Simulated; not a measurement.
Members of the series N+XY, Y = H; each row names its spin state. Gas-phase values, no solvent. One relaxed conformer stands for each flexible species; it need not be the lowest. Strings in code marks are SMILES. In the singlet of `B[NH+]` the two hydrogens on boron closed up on relaxation, giving a side-on H2 complex of BNH+, while the triplet keeps an ordinary BH2 group; its value includes this change of structure.

Quantity: adiabatic spin-state energy, in kcal/mol. The DFT solution of `[NH2+]`, `C#C[NH+]` and `N#C[NH+]` is unstable or spin-contaminated; the geometry comes from it. For a triplet the (2e,2o) space is a single restricted open-shell determinant. The restricted reference of `[NH2+]`, `N#C[NH+]`, `B[NH+]`, `C#C[NH+]` and `[NH+]S` is unstable towards unrestricted orbitals.

A: `B[NH+]`: multiplicity 3 minus multiplicity 1
B: `[NH+]S`: multiplicity 3 minus multiplicity 1
C: `[NH2+]`: multiplicity 3 minus multiplicity 1
D: `C#C[NH+]`: multiplicity 3 minus multiplicity 1
E: `N#C[NH+]`: multiplicity 3 minus multiplicity 1

Put the candidates in order of adiabatic spin-state energy, lowest first, for frozen-core fic-MRCISD+Q@CASSCF(2e,2o)/cc-pVTZ // PBE0-D3(BJ)/def2-TZVP.

C (-29.3 kcal/mol), E (-21.9 kcal/mol), D (-14.8 kcal/mol), A (22.8 kcal/mol), B (29.4 kcal/mol)
